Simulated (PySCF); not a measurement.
Gas-phase reaction: 2 SiHF₂ + 2 (CH₃)₂SiF₂ ⇌ 2 CH₃SiF₃ + 2 SiH₃F + C₂H₂ (acetylene)

Computed with PySCF and rigid-rotor harmonic-oscillator thermochemistry at 1 bar. † marks an energy on the PBE0/def2-TZVP geometry and frequencies; other levels use their own. MP2 and CCSD(T) freeze the core. 6-31G* has spherical d functions here. Open shells (unrestricted): SiHF₂ (multiplicity 2); the rest are closed-shell singlets. SiHF₂: computed as isolated molecules; such fragments, hydroxides, amides, oligomers or adducts are transient or little studied in the gas. MP2 isn't extrapolated to the basis-set limit. CCSD(T) isn't extrapolated to the basis-set limit.

| level | ΔH°(298 K), kJ |
|---|---|
| BLYP/def2-TZVP† | [?] |
| CCSD(T)/def2-SVP† | [?] |
| HF/6-31G* | 22 |
| HF/def2-TZVP† | 10 |
| MP2/def2-SVP† | [?] |
| MP2/def2-TZVPP† | -9 |
| PBE0/def2-TZVP | [?] |
| r2SCAN/def2-TZVP† | 46 |
| ωB97M-V/def2-TZVP† | -5 |

**Question.** Some entries are withheld; supply them.

**Answer.** 
- BLYP/def2-TZVP†, ΔH°(298 K), kJ: -12
- CCSD(T)/def2-SVP†, ΔH°(298 K), kJ: -23
- MP2/def2-SVP†, ΔH°(298 K), kJ: -11
- PBE0/def2-TZVP, ΔH°(298 K), kJ: 47
